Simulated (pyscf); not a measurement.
5 gas-phase steps of one pattern: 1,1-elimination on the singlet surface, H–Si/Ge/Sn, N–Si/Ge/Sn broken and H–N formed. Optimised with ωB97X-D3(BJ)/def2-SVP in PySCF. Electronic energies in kcal/mol, between the relaxed ends of the descent from the saddle (adducts or complexes of the species named), with the reactant end as zero; ΔE‡ and ΔE at ωB97X-D3(BJ)/def2-TZVP. Rows were drawn at random from the steps of this pattern with a verified saddle, stable references and a bound adduct at one end at least.

```json
[
 {"row": "1", "step": "H₂N–GeH(Cl)–Cl (SMILES [NH2][GeH]([Cl])[Cl]) → Cl–Ge:–Cl (SMILES [Cl][Ge][Cl]) [singlet] + NH₃ (SMILES N)", "ΔE": "-5.7", "ΔE‡": "60.1"},
 {"row": "2", "step": "H₂N–GeH₂–F (SMILES [NH2][GeH2][F]) → F–GeH: (SMILES [F][GeH]) [singlet] + NH₃ (SMILES N)", "ΔE": "+10.4", "ΔE‡": "64.8"},
 {"row": "3", "step": "H₂N–GeH₃ (SMILES [NH2][GeH3]) → GeH₂ (SMILES [GeH2]) [singlet] + NH₃ (SMILES N)", "ΔE": "+14.7", "ΔE‡": "63.2"},
 {"row": "4", "step": "H₂N–SiH₂–Cl (SMILES N[SiH2]Cl) → :HSi–Cl (SMILES [SiH]Cl) [singlet] + NH₃ (SMILES N)", "ΔE": "+35.9", "ΔE‡": "77.5"},
 {"row": "5", "step": "H₂N–SiH₃ (SMILES N[SiH3]) → SiH₂ (SMILES [SiH2]) [singlet] + NH₃ (SMILES N)", "ΔE": "+37.7", "ΔE‡": "?"}
]
```

Task: From a straight line through the complete rows, estimate the missing barrier and say how far the line can be trusted.

Result: Over the 4 complete rows the means are +13.8 (ΔE) and 66.4 (ΔE‡); least squares gives b = 0.42 and a = 60.6 kcal/mol, with residuals of 2.2 kcal/mol (root mean square; largest 3.6, row 3). For row 5: 60.6 + 0.42 × (+37.7) = 76.4 kcal/mol, an extrapolation. The computed barrier is 76.7 kcal/mol, 0.3 over the line. The close match says little about the line in general: three of the four rows are germanium compounds, and the one silicon row (row 4) sets the upper end, next to row 5. The slope thus mixes the change from Ge to Si with the effect of ΔE and doesn't show where the saddles lie along the path. Each barrier is that of the saddle found. Elements up to Kr have no core potential and no relativistic terms here.
